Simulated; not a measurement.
Antiferromagnetic Mn in a face-centred tetragonal cell (fcc Mn shortened along c; model structure) was calculated with PBE (plane waves, PAW).

Settings: plane-wave cutoff 500 eV, 28×28×20 k mesh (along the axes of the cell as run), Fermi–Dirac smearing 0.1 eV, magnetic order afm, spin-polarised with opposed moments, scalar-relativistic PAW data made under PBE.

Cell (relaxed at this level):

```cif
data_Mn2
_chemical_formula_sum 'Mn2'
_space_group_name_H-M_alt 'P 1'
_space_group_IT_number 1
_cell_length_a 2.57510
_cell_length_b 2.57510
_cell_length_c 3.44990
_cell_angle_alpha 90.000
_cell_angle_beta 90.000
_cell_angle_gamma 90.000
loop_
_space_group_symop_operation_xyz
  'x, y, z'
loop_
_atom_site_label
_atom_site_type_symbol
_atom_site_fract_x
_atom_site_fract_y
_atom_site_fract_z
_atom_site_occupancy
Mn1 Mn 0.00000 0.00000 0.00000 1
Mn2 Mn 0.50000 0.50000 0.50000 1
```

Estimate the magnetic moment (largest site, within a sphere) that the calculation returns.


magnetic moment (largest site, within a sphere): 1.78 μB

The run finds no gap.

Note: the magnetic order was assumed, not searched for or taken from measurement; the cell keeps the symmetry of its start, so it can be a saddle point.

Moments are spin moments.

The computed numbers hold no vibrational or temperature effects.

Computing time: about 10 core-minutes (a rough figure).

A model structure was made by putting elements into a prototype or built by hand; it is no filed structure, need not be a known phase, and can be a saddle point held by its symmetry.
